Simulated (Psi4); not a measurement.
# AlClO (SMILES [O]=[Al][Cl]): UOMP2/def2-SV(P) (density fitting, density fitting for correlation)

Aim: the vertical electron affinity of AlClO at UOMP2/def2-SV(P) (density fitting, density fitting for correlation), from 2 runs. 

Program for the calculation: Psi4 1.11.

**1. The system as given**

The species is AlClO (3 atoms), meant as a singlet with charge 0. As SMILES, `[O]=[Al][Cl]`. The shape comes from GFN2-xTB, which is rough for such elements, and wasn't checked as a minimum.

Bond lengths: O1–Al2 1.566 Å, Al2–Cl3 2.014 Å. Angles: O1–Al2–Cl3 180.0°.

**2. Energy and forces at UOMP2/def2-SV(P) (density fitting, density fitting for correlation)**

File alclo.json:

```json
{
 "schema_name": "qcschema_input",
 "schema_version": 1,
 "molecule": {
  "schema_name": "qcschema_molecule",
  "schema_version": 2,
  "symbols": ["O", "Al", "Cl"],
  "geometry": [0.20308887, 3.20168738, 0.46479704, 0.01765004, 0.27820548, 0.04040234, -0.22075781, -3.47991176, -0.50518048],
  "molecular_charge": 0,
  "molecular_multiplicity": 1,
  "fix_symmetry": "c1"
 },
 "driver": "gradient",
 "model": {
  "method": "omp2",
  "basis": "def2-SV(P)"
 },
 "keywords": {
  "reference": "uhf",
  "scf_type": "df",
  "freeze_core": true,
  "mp2_type": "df"
 }
}
```

Started as:

```
psi4 --qcschema alclo.json -n 1 --memory 1600MB
```

stdout:

```text
[...]
  Running in c1 symmetry.
[...]
  Nuclear repulsion =  113.321164919547684
[...]
  Multiplicity = 1
[...]
  Nalpha       = 19
  Nbeta        = 19
[...]
    Number of basis functions: 50
[...]
   @DF-UHF iter   1:  -775.79835883057603   -6.68080e-01   1.38922e-02 ADIIS/DIIS
[...]
   @DF-UHF iter  15:  -776.02601298795207    5.68434e-13   1.58611e-11 DIIS
[...]
   @S^2 Observed:                0.000000000E+00
[...]
    Orbital Energies [Eh]
    ---------------------
    Alpha Occupied:
       1A   -104.838030     2A    -58.493827     3A    -20.466996
       4A    -10.602885     5A     -8.077233     6A     -8.074873
       7A     -8.074873     8A     -4.937097     9A     -3.253727
      10A     -3.253727    11A     -3.253151    12A     -1.152130
      13A     -1.135049    14A     -0.604651    15A     -0.526889
      16A     -0.526889    17A     -0.458151    18A     -0.409960
      19A     -0.409960
    Alpha Virtual:
      20A      0.022843    21A      0.096074    22A      0.096074
      23A      0.231170    24A      0.261744    25A      0.420512
[...]
  @DF-UHF Final Energy:  -776.02601298795207
   => Energetics <=
    Nuclear Repulsion Energy =            113.3211649195476838
    One-Electron Energy =               -1301.5941552752642565
    Two-Electron Energy =                 412.2469773677645435
    Total Energy =                       -776.0260129879519582
  UHF NO Occupations:
  HONO-2 :   17  A 2.0000000
  HONO-1 :   18  A 2.0000000
[...]
 Multipole Moments:
 ------------------------------------------------------------------------------------
     Multipole            Electronic (a.u.)      Nuclear  (a.u.)        Total (a.u.)
 ------------------------------------------------------------------------------------
 L = 1.  Multiply by 2.5417464519 to convert [e a0] to [Debye]
 Dipole X            :          0.0000072            0.0000013            0.0000085
 Dipole Y            :         -0.0000067           -0.0000012           -0.0000079
 Dipole Z            :         -2.5406824            0.7811909           -1.7594915
 Magnitude           :                                                    1.7594915
[...]
	Warning: cc_lambda option is changed to TRUE
	For this residual convergence, default PCG convergence is:     1.00e-07
[...]
	DF-SCS-MP2 Total Energy (a.u.)     :  -776.39742542958038
	DF-SOS-MP2 Total Energy (a.u.)     :  -776.39002443795266
[...]
	DF-SCS-OMP2 Total Energy (a.u.)    :  -776.40871573860693
	DF-SOS-OMP2 Total Energy (a.u.)    :  -776.37038318239604
	DF-SCS(N)-OMP2 Total Energy (a.u.) :  -776.21289818025662
[...]
	DF-OMP2 Total Energy (a.u.)        :  -776.42540070222617
[...]
```

The result, in JSON:

```text
{
 "driver": "gradient",
 "model": {
  "method": "omp2",
  "basis": "def2-SV(P)"
 },
 "success": true,
 "return_result": [-1.4260470801031416e-07, 1.335515473336077e-07, -0.06516950942009458, 7.428524599793697e-08, -6.958088659020118e-08, 0.04025096374795645, 6.83194620115183e-08, -6.397066074035891e-08, 0.02491854567216123],
 "properties": {
  "calcinfo_nbasis": 50,
  "calcinfo_nmo": 50,
  "calcinfo_nalpha": 19,
  "calcinfo_nbeta": 19,
  "calcinfo_natom": 3,
  "nuclear_repulsion_energy": 113.32116491954768,
  "return_energy": -776.4254007022262,
  "return_gradient": [-1.4260470801031416e-07, 1.335515473336077e-07, -0.06516950942009458, 7.428524599793697e-08, -6.958088659020118e-08, 0.04025096374795645, 6.83194620115183e-08, -6.397066074035891e-08, 0.02491854567216123],
  "scf_one_electron_energy": -1301.5941552752643,
  "scf_two_electron_energy": 412.24697736776454,
  "scf_dipole_moment": [8.485197863369217e-06, -7.947873976963724e-06, -1.7594915294286744],
  "scf_total_energy": -776.0260129879521,
  "scf_iterations": 15,
  "mp2_same_spin_correlation_energy": -0.10620561719066897,
  "mp2_opposite_spin_correlation_energy": -0.28000880769276004,
  "mp2_singles_energy": 0.0,
  "mp2_doubles_energy": -0.38621442488342905,
  "mp2_correlation_energy": -0.3862144248834056,
  "mp2_total_energy": -776.4122274128355
 }
}
```

Run time: 9.3 s. Hardware: 1 thread of INTEL XEON PLATINUM 8581C at 2.10GHz (Emerald Rapids), shared host; peak memory 0.62 GiB.

**3. The doublet anion, same level**

File alclo.py:

```python
import psi4

psi4.set_memory('1600 MB')
psi4.set_num_threads(1)
psi4.core.set_output_file('alclo.out', False)

molecule = psi4.geometry("""
-1 2
O      0.20308887     3.20168738     0.46479704
Al     0.01765004     0.27820548     0.04040234
Cl    -0.22075781    -3.47991176    -0.50518048
units au
symmetry c1
""")

psi4.set_options({
    'basis': 'def2-SV(P)',
    'reference': 'uhf',
    'scf_type': 'df',
    'freeze_core': True,
    'mp2_type': 'df',
})

e = psi4.gradient('omp2', molecule=molecule)
print('gradient / Eh bohr^-1')
print(e.np.round(6))
```

Started as:

```
python alclo.py
```

alclo.out:

```text
[...]
  Running in c1 symmetry.
[...]
  Nuclear repulsion =  113.321164919547684
[...]
  Multiplicity = 2
[...]
  Nalpha       = 20
  Nbeta        = 19
[...]
    Number of basis functions: 50
[...]
   @DF-UHF iter   1:  -775.76560206212241   -6.35323e-01   1.45663e-02 ADIIS/DIIS
[...]
   @DF-UHF iter  20:  -776.01772454885713   -4.54747e-13   9.92449e-11 DIIS
[...]
   @S^2 Observed:                8.296061805E-01
[...]
    Orbital Energies [Eh]
    ---------------------
    Alpha Occupied:
       1A   -104.595924     2A    -58.230895     3A    -20.237367
       4A    -10.363944     5A     -7.839055     6A     -7.834907
       7A     -7.834907     8A     -4.673374     9A     -2.989424
      10A     -2.988284    11A     -2.988284    12A     -0.922858
      13A     -0.910313    14A     -0.388212    15A     -0.304107
      16A     -0.304107    17A     -0.263164    18A     -0.156438
      19A     -0.156438    20A     -0.008787
    Alpha Virtual:
      21A      0.278538    22A      0.278538    23A      0.410471
      24A      0.443549    25A      0.642368    26A      0.642368
[...]
  @DF-UHF Final Energy:  -776.01772454885713
   => Energetics <=
    Nuclear Repulsion Energy =            113.3211649195476838
    One-Electron Energy =               -1310.6433228671296547
    Two-Electron Energy =                 421.3044333987247114
    Total Energy =                       -776.0177245488571316
  UHF NO Occupations:
  HONO-2 :   18  A 1.9803898
  HONO-1 :   19  A 1.9803898
[...]
 Multipole Moments:
 ------------------------------------------------------------------------------------
     Multipole            Electronic (a.u.)      Nuclear  (a.u.)        Total (a.u.)
 ------------------------------------------------------------------------------------
 L = 1.  Multiply by 2.5417464519 to convert [e a0] to [Debye]
 Dipole X            :         -0.0000398            0.0000013           -0.0000384
 Dipole Y            :          0.0000372           -0.0000012            0.0000360
 Dipole Z            :         -2.9865754            0.7811909           -2.2053845
 Magnitude           :                                                    2.2053845
[...]
	Warning: cc_lambda option is changed to TRUE
	For this residual convergence, default PCG convergence is:     1.00e-07
[...]
	DF-SCS-MP2 Total Energy (a.u.)     :  -776.38902967713625
	DF-SOS-MP2 Total Energy (a.u.)     :  -776.37964628918746
[...]
	DF-SCS-OMP2 Total Energy (a.u.)    :  -776.40235691890518
	DF-SOS-OMP2 Total Energy (a.u.)    :  -776.36251317660196
	DF-SCS(N)-OMP2 Total Energy (a.u.) :  -776.21255888350981
[...]
	DF-OMP2 Total Energy (a.u.)        :  -776.42198952809872
[...]
```

On the terminal:

```text
gradient / Eh bohr^-1
[[ 0.0000e+00 -0.0000e+00 -8.6561e-02]
 [-1.0000e-06  1.0000e-06  2.3349e-02]
 [ 1.0000e-06 -1.0000e-06  6.3212e-02]]
```

Wall time 12 s (1 thread of INTEL XEON PLATINUM 8581C at 2.10GHz (Emerald Rapids), shared host); peak memory 0.61 GiB.

**4. Summary of results**

At UOMP2/def2-SV(P) (density fitting, density fitting for correlation), 11 core orbitals frozen:

| quantity | value |
| --- | --- |
| singlet AlClO: total energy | -776.42540 Eh |
| singlet AlClO: HOMO energy (Hartree–Fock orbitals) | -11.16 eV |
| singlet AlClO: LUMO energy (Hartree–Fock orbitals) | 0.62 eV |
| singlet AlClO: HOMO–LUMO gap (Hartree–Fock orbitals) | 11.78 eV |
| singlet AlClO: correlation energy (11 core orbitals frozen) | -399.4 mEh |
| singlet AlClO: largest force on an atom | 3.351 eV/Å |
| doublet anion: total energy | -776.42199 Eh |
| doublet anion: HOMO energy (Hartree–Fock orbitals) (highest over α and β) | -0.24 eV |
| doublet anion: LUMO energy (Hartree–Fock orbitals) (lowest over α and β) | 6.90 eV |
| doublet anion: correlation energy (11 core orbitals frozen) | -404.3 mEh |
| doublet anion: ⟨S²⟩ of the reference determinant | 0.830 |
| doublet anion: largest force on an atom | 4.451 eV/Å |
| vertical electron affinity (to the doublet anion) | -0.093 eV |

**Reading.** The anion lies 0.09 eV (2.1 kcal/mol) above the neutral: the electron isn't bound at this level, and such a value depends on the basis. Without diffuse functions anions come out too high. The largest force (singlet AlClO) is 3.35 eV/Å: the shape isn't a stationary point for this species at this level.
